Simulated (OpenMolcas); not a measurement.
# C2H4 (ethylene): a chain of runs

Aim: a single-point energy (UHF/STO-3G), then the energy (CASSCF(4,4)/STO-3G), then the energy (CASPT2(4,4)/STO-3G), then a single-point energy (SC-NEVPT2(4,4)/STO-3G), then a single-point energy (MRCI(4,4)/STO-3G) of C2H4 (ethylene). 

The results are computed with OpenMolcas 26.06.

## 1. Starting point

C2H4: 6 atoms, total charge 0, spin state singlet. SMILES: `C=C`. The C2–H6 distance was set to 2.169 Å, away from the relaxed value. At this shape a bond of the SMILES string is far longer than usual.

Bond lengths: C1–C2 1.323 Å, C1–H3 1.085 Å, C1–H4 1.085 Å, C2–H5 1.085 Å. Angles: C1–C2–H5 121.7°, C2–C1–H3 121.7°, C2–C1–H4 121.7°, H3–C1–H4 116.7°.

## 2. The energy at UHF/STO-3G (run 1)

Contents of coord.xyz:

```xyz
6

C     -0.357455    -0.969084    -1.140471
C     -0.182525     0.310796    -0.854841
H     -0.238035    -1.741884    -0.388711
H     -0.627455    -1.298244    -2.138151
H     -0.302105     1.083596    -1.606561
H      0.357510     0.969090     1.140480
```

Contents of step1.inp:

```
* C2H4 Hartree-Fock

&gateway
 baslib=$CurrDir
 coord=coord.xyz
 basis=STO-3G
 group=NoSym

&seward

&scf
 uhf
 scramble=0.25
 prorbitals=1 1
```

The basis set STO-3G is read from a file made from the Basis Set Exchange's data (not shown).

The run is started by

```console
$ export MOLCAS_MEM=1860
$ pymolcas step1.inp > step1.log
```

What it wrote:

```text
--- Start Module: gateway ---
[...]
--- Stop Module: gateway /rc=_RC_ALL_IS_WELL_ ---
--- Start Module: seward ---
[...]
      Basis functions           14
--- Stop Module: seward /rc=_RC_ALL_IS_WELL_ ---
--- Start Module: scf ---
[...]
       Convergence after  21 Iterations
[...]
::    Total SCF energy                                -76.9076982646
[...]
      Total spin, S                                     0.7396163216
[...]
      Total electronic charge=   16.000000
      Total            charge=   -0.000000
[...]
      Dipole Moment (debye):
      Origin of the operator (angstrom)=   -0.2603   -0.3173   -0.9618
                   X= -6.4823E-02               Y= -3.8831E-02               Z= -2.5295E-01           Total=  2.6400E-01
      Quadrupole Moment (debye*angstrom):
[...]
--- Stop Module: scf /rc=_RC_ALL_IS_WELL_ ---
[...]
```

It took 1.6 s on 1 thread of Arm Neoverse V2, shared host; peak memory 0.37 GiB.

## 3. A single-point energy at CASSCF(4,4)/STO-3G (run 2)

coord.xyz is that of step 2.

Contents of step2.inp:

```
&GATEWAY
BasLib=$CurrDir
Coord=coord.xyz
Basis=STO-3G
Group=NoSym
&SEWARD
&RASSCF
FileOrb=$CurrDir/step1.UnaOrb
Spin=1
Nactel=4 0 0
Inactive=6
Ras2=4
OrbListing=Nothing
```

The basis set STO-3G is read from a file made from the Basis Set Exchange's data (not shown).

The run is started by

```console
$ export MOLCAS_MEM=1860
$ pymolcas step2.inp > step2.log
```

What it wrote:

```text
--- Start Module: gateway ---
[...]
--- Stop Module: gateway /rc=_RC_ALL_IS_WELL_ ---
--- Start Module: seward ---
[...]
      Basis functions           14
--- Stop Module: seward /rc=_RC_ALL_IS_WELL_ ---
--- Start Module: rasscf ---
[...]
      Number of active orbitals                  4
[...]
      Spin quantum number                      0.0
[...]
      Active orbitals                            4
[...]
      Number of CSFs                            20
[...]
      Number of root(s) required                 1
[...]
      Convergence after  7 iterations
[...]
      printout of CI-coefficients larger than  0.05 for root  1
      energy=     -76.958517
      conf/sym  1111     Coeff  Weight
             1  2200  -0.85760 0.73547
             6  2020   0.43595 0.19005
            10  udud  -0.12124 0.01470
            14  0202   0.21343 0.04555
            20  0022  -0.11279 0.01272
      Natural orbitals and occupation numbers for root  1
      sym 1:   1.867237   1.578257   0.421768   0.132738
      ************************************************************************************************************************
      *                                                    Final results                                                     *
[...]
::    RASSCF root number  1 Total energy:    -76.95851693
[...]
      Total electronic charge=   16.000000
      Total            charge=   -0.000000
[...]
      Dipole Moment (debye):
      Origin of the operator (angstrom)=   -0.2603   -0.3173   -0.9618
                   X= -7.7836E-02               Y= -7.7601E-02               Z= -2.9323E-01           Total=  3.1315E-01
      Quadrupole Moment (debye*angstrom):
[...]
--- Stop Module: rasscf /rc=_RC_ALL_IS_WELL_ ---
[...]
```

Run time: 1.4 s. Hardware: 1 thread of Arm Neoverse V2, shared host; peak memory 0.37 GiB.

## 4. A single-point energy at CASPT2(4,4)/STO-3G (run 3)

coord.xyz is that of step 3.

Contents of step3.input:

```
* C2H4 CASPT2
>>> EXPORT MOLCAS_PRINT=2

&GATEWAY
  BasLib=$CurrDir
  Coord=coord.xyz
  Basis=STO-3G
  Group=NoSym

&SEWARD

&RASSCF
  FileOrb=$CurrDir/step2.RasOrb
  Spin=1
  Nactel=4 0 0
  Inactive=6
  Ras2=4
  OrbListing=Nothing

&CASPT2
  Imaginary=0.1
  Frozen=2
```

The basis set STO-3G is read from a file made from the Basis Set Exchange's data (not shown).

The run is started by

```console
$ export MOLCAS_MEM=1860
$ pymolcas step3.input > step3.log
```

What it wrote:

```text
--- Start Module: gateway ---
[...]
--- Stop Module: gateway /rc=_RC_ALL_IS_WELL_ ---
[...]
      Basis functions           14
[...]
--- Start Module: rasscf ---
[...]
      Number of active orbitals                  4
[...]
      Spin quantum number                      0.0
[...]
      Active orbitals                            4
[...]
      Number of CSFs                            20
[...]
      Number of root(s) required                 1
[...]
      Convergence after  4 iterations
[...]
      printout of CI-coefficients larger than  0.05 for root  1
      energy=     -76.958517
      conf/sym  1111     Coeff  Weight
             1  2200  -0.85760 0.73547
             6  2020   0.43595 0.19005
            10  udud  -0.12124 0.01470
            14  0202   0.21343 0.04555
            20  0022  -0.11279 0.01272
      Natural orbitals and occupation numbers for root  1
      sym 1:   1.867237   1.578257   0.421768   0.132738
      ************************************************************************************************************************
      *                                                    Final results                                                     *
[...]
::    RASSCF root number  1 Total energy:    -76.95851693
[...]
      Total electronic charge=   16.000000
      Total            charge=   -0.000000
[...]
      Dipole Moment (debye):
      Origin of the operator (angstrom)=   -0.2603   -0.3173   -0.9618
                   X= -7.7837E-02               Y= -7.7592E-02               Z= -2.9323E-01           Total=  3.1315E-01
      Quadrupole Moment (debye*angstrom):
[...]
--- Stop Module: rasscf /rc=_RC_ALL_IS_WELL_ ---
--- Start Module: caspt2 ---
[...]
 ###    WARNING: User changed nr of frozen orbitals.                         ###
 ###############################################################################
[...]
      E2 (Variational):          -0.0744408577
      Total energy:             -77.0329577833
[...]
      Reference weight:           0.97040
[...]
::    CASPT2 Root  1     Total energy:    -77.03295778
[...]
--- Stop Module: caspt2 /rc=_RC_ALL_IS_WELL_ ---
[...]
```

Wall time 1.4 s (1 thread of Arm Neoverse V2, shared host); peak memory 0.37 GiB.

## 5. The energy at SC-NEVPT2(4,4)/STO-3G (run 4)

coord.xyz is that of step 4.

Contents of step4.inp:

```
>>> EXPORT MOLCAS_PRINT=2

&GATEWAY
 BasLib=$CurrDir
 Coord=coord.xyz
 Basis=STO-3G
 Group=NoSym

&SEWARD

&RASSCF
 FileOrb=$CurrDir/step2.RasOrb
 Spin=1
 Nactel=4 0 0
 Inactive=6
 Ras2=4
 OrbListing=Nothing

&CASPT2
 SC-NEVPT2
 Frozen=2
```

The basis set STO-3G is read from a file made from the Basis Set Exchange's data (not shown).

The run is started by

```console
$ export MOLCAS_MEM=1860
$ pymolcas step4.inp > step4.log
```

What it wrote:

```text
--- Start Module: gateway ---
[...]
--- Stop Module: gateway /rc=_RC_ALL_IS_WELL_ ---
[...]
      Basis functions           14
[...]
--- Start Module: rasscf ---
[...]
      Number of active orbitals                  4
[...]
      Spin quantum number                      0.0
[...]
      Active orbitals                            4
[...]
      Number of CSFs                            20
[...]
      Number of root(s) required                 1
[...]
      Convergence after  4 iterations
[...]
      printout of CI-coefficients larger than  0.05 for root  1
      energy=     -76.958517
      conf/sym  1111     Coeff  Weight
             1  2200  -0.85760 0.73547
             6  2020   0.43595 0.19005
            10  udud  -0.12124 0.01470
            14  0202   0.21343 0.04555
            20  0022  -0.11279 0.01272
      Natural orbitals and occupation numbers for root  1
      sym 1:   1.867237   1.578257   0.421768   0.132738
      ************************************************************************************************************************
      *                                                    Final results                                                     *
[...]
::    RASSCF root number  1 Total energy:    -76.95851693
[...]
      Total electronic charge=   16.000000
      Total            charge=   -0.000000
[...]
      Dipole Moment (debye):
      Origin of the operator (angstrom)=   -0.2603   -0.3173   -0.9618
                   X= -7.7837E-02               Y= -7.7592E-02               Z= -2.9323E-01           Total=  3.1315E-01
      Quadrupole Moment (debye*angstrom):
[...]
--- Stop Module: rasscf /rc=_RC_ALL_IS_WELL_ ---
--- Start Module: caspt2 ---
[...]
 ###    WARNING: User changed nr of frozen orbitals.                         ###
 ###############################################################################
[...]
      E2 (Variational):          -0.0748220794
[...]
      E2 (Variational):          -0.0745886552
      Total energy:             -77.0331055808
[...]
      Reference weight:           0.97013
[...]
::    SC-NEVPT2 Root  1     Total energy:    -77.03310558
[...]
--- Stop Module: caspt2 /rc=_RC_ALL_IS_WELL_ ---
[...]
```

Run time: 1.4 s. Hardware: 1 thread of Arm Neoverse V2, shared host; peak memory 0.37 GiB.

## 6. The energy at MRCI(4,4)/STO-3G (run 5)

coord.xyz is that of step 5.

Contents of step5.inp:

```
&gateway
  baslib=$CurrDir
  coord=coord.xyz
  basis=STO-3G
  group=NoSym

&seward

&rasscf
  fileorb=$CurrDir/step2.RasOrb
  spin=1
  nactel=4 0 0
  inactive=6
  ras2=4
  orblisting=Nothing

&motra
  lumorb
  frozen=2

&guga
  electrons=12
  spin=1
  inactive=4
  active=4
  ciall=1

&mrci
  sdci
```

The basis set STO-3G is read from a file made from the Basis Set Exchange's data (not shown).

The run is started by

```console
$ export MOLCAS_MEM=1860
$ pymolcas step5.inp > step5.log
```

What it wrote:

```text
--- Start Module: gateway ---
[...]
--- Stop Module: gateway /rc=_RC_ALL_IS_WELL_ ---
[...]
      Basis functions           14
[...]
      Number of active orbitals                  4
[...]
      Spin quantum number                      0.0
[...]
      Active orbitals                            4
[...]
      Number of CSFs                            20
[...]
      Number of root(s) required                 1
[...]
      Convergence after  4 iterations
[...]
      printout of CI-coefficients larger than  0.05 for root  1
      energy=     -76.958517
      conf/sym  1111     Coeff  Weight
             1  2200  -0.85760 0.73547
             6  2020   0.43595 0.19005
            10  udud  -0.12124 0.01470
            14  0202   0.21343 0.04555
            20  0022  -0.11279 0.01272
      Natural orbitals and occupation numbers for root  1
      sym 1:   1.867237   1.578257   0.421768   0.132738
      ************************************************************************************************************************
      *                                                    Final results                                                     *
[...]
::    RASSCF root number  1 Total energy:    -76.95851693
[...]
      Dipole Moment (debye):
      Origin of the operator (angstrom)=   -0.2603   -0.3173   -0.9618
                   X= -7.7837E-02               Y= -7.7592E-02               Z= -2.9323E-01           Total=  3.1315E-01
      Quadrupole Moment (debye*angstrom):
[...]
      *** WARNING: Default frozen orbitals is overwritten by user input.
      *** Default values:   2
[...]
--- Start Module: guga ---
[...]
--- Stop Module: guga /rc=_RC_ALL_IS_WELL_ ---
--- Start Module: mrci ---
[...]
       (But an ACPF correction will be computed)
       USE THE DEFAULT ACPF G-VALUE GFAC=  0.16666666666666666
[...]
                      CI ENERGY:   -77.05486707
[...]
                ACPF CORRECTION:    -0.00432668
[...]
      Total electronic charge=   16.000000
      Total            charge=    0.000000
[...]
     ACPF CORRECTION:     -0.00432668
[...]
  CI State   1     Total energy:    -77.05486707     QDav:     -0.00523906     QACPF:     -0.00432668
[...]
--- Stop Module: mrci /rc=_RC_ALL_IS_WELL_ ---
[...]
```

It took 1.7 s on 1 thread of Arm Neoverse V2, shared host; peak memory 0.37 GiB.

## 7. Summary of results

```
                                                    quantity         value
                             run 1, UHF/STO-3G: total energy  -76.90770 Eh
                            run 1, UHF/STO-3G: dipole moment        0.26 D
                              run 1, UHF/STO-3G: HOMO energy      -9.84 eV
                              run 1, UHF/STO-3G: LUMO energy       7.99 eV
                            run 1, UHF/STO-3G: HOMO–LUMO gap      17.82 eV
                                     run 1, UHF/STO-3G: ⟨S²⟩         1.287
                     run 2, CASSCF(4,4)/STO-3G: total energy  -76.95852 Eh
   run 2, CASSCF(4,4)/STO-3G: dipole moment (CASSCF density)        0.31 D
                     run 3, CASPT2(4,4)/STO-3G: total energy  -77.03296 Eh
   run 3, CASPT2(4,4)/STO-3G: dipole moment (CASSCF density)        0.31 D
                  run 4, SC-NEVPT2(4,4)/STO-3G: total energy  -77.03311 Eh
run 4, SC-NEVPT2(4,4)/STO-3G: dipole moment (CASSCF density)        0.31 D
                       run 5, MRCI(4,4)/STO-3G: total energy  -77.05487 Eh
     run 5, MRCI(4,4)/STO-3G: dipole moment (CASSCF density)        0.31 D
```

**Reading.** ⟨S²⟩ (run 1, UHF/STO-3G) is 1.29 where a pure singlet has 0.00: the reference is spin-contaminated. Mulliken charges (run 1, UHF/STO-3G) run from -0.15 on C1 to +0.07 on H4. Mulliken charges (run 2, CASSCF(4,4)/STO-3G) run from -0.15 on C1 to +0.07 on H4. Mulliken charges (run 3, CASPT2(4,4)/STO-3G) of the CASSCF density run from -0.15 on C1 to +0.07 on H4. Mulliken charges (run 4, SC-NEVPT2(4,4)/STO-3G) of the CASSCF density run from -0.15 on C1 to +0.07 on H4. Mulliken charges (run 5, MRCI(4,4)/STO-3G) of the CASSCF density run from -0.15 on C1 to +0.07 on H4; they depend strongly on the basis.
